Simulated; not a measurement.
in.yaml

```yaml
crystal:
  periodic: [false, false, false]
  atoms:
    - {symbol: B, position_ang: [0.000000, 0.000000, 0.000000]}
    - {symbol: Ga, position_ang: [0.000000, 0.000000, 2.772800]}
basis:
  gaussian: {orbitals: def2-SVP}
magnetization: {spin_polarized: false}
correlation: {method: sc_nevpt2, electrons: outside_noble_gas}
```

```sh
$ dft run in.yaml --threads 1 --pin off --events-out ev --progress --plain --max-ram 2393MiB
```

Problem. One thing in this input was set wrong on purpose, beside settings that are merely unusual. What is the gravest fault, and what does the program do?

Solution. Method needs an active space. How the run ends: refused.
```
Error: this correlation method needs an active space: name one as the reference
```

Run time: the CCSD(T)/def2-SVP run behind this (2 atoms in its input) lasted 0.03 s of wall time on one thread of AMD EPYC 7B13. The host was shared, and the program was a development build.
